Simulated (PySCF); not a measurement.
Unknown compound

Molecular formula: C4H11N. Simulated spectra:

¹H NMR (400 MHz, computed): δ 2.18 (s, 6H), 2.15 (q, 2H), 1.13 (t, 3H).

¹³C{¹H} NMR (computed): δ 56.4, 47.0 (2C), 16.4.

No relativistic terms, one computed conformer, isolated molecule, averaged over atoms made equivalent by symmetry, fast rotation or ring inversion. NMR shieldings at PBE0/pcSseg-1/GIAO; GFN2-xTB geometry; PySCF 2.14.0 with density-fitted response routines.

Chemical shifts δ = σref − σ; ¹H (σref 31.72) and ¹³C (σref 186.93) vs TMS, all at this level.

Choose the structure that fits.
A. CC(C)(C)N
B. CNC(C)C
C. CCN(C)C

Answers

C. 

1. The formula gives 0 degrees of unsaturation.
2. 3 carbon signals for 4 carbons: some carbons are equivalent by symmetry or fast rotation.
3. Carbon types of the structure: 1 × CH2, 3 × CH3, which accounts for all hydrogens.
4. δC 56.4: sp3 CH2 bonded to N; the inductive effect lowers its shielding.
5. δC 47.0: methyl carbon bonded to N; the inductive effect lowers its shielding.
6. δC 16.4: methyl carbon; saturated and bonded to C and H only.
7. δH 2.18: hydrogen on a methyl carbon bonded to N; its carbon carries N, which withdraws density.
8. δH 2.15: hydrogen on an sp3 CH2 bonded to N; its carbon carries N, an electronegative neighbour.

The others: CNC(C)C has carbons computed at 55.1, 37.8, 25.0, with a different DEPT pattern; CC(C)(C)N would give 2 carbon signals, not 3.

Shifts are as computed. Against solution values, carbons near 30 ppm lie about +3 ppm off and those near 130 ppm about +5 ppm. Of 1211 compounds with measured shifts, 218 miss one by over three times the rms of a fit or turn the order of signals round; such compounds aren't used in these exercises. No couplings were computed; multiplicities are counted from neighbouring protons, with m where these are inequivalent, close in shift, in a saturated or five-membered ring or joined by F or P, and br s for small geminal =CH2 splittings.

Time and hardware: 3 timed runs behind this (PBE0/pcSseg-1 NMR shielding; inputs of 16 atoms) took 13 to 14 s of wall time each, on one thread (processor not recorded).
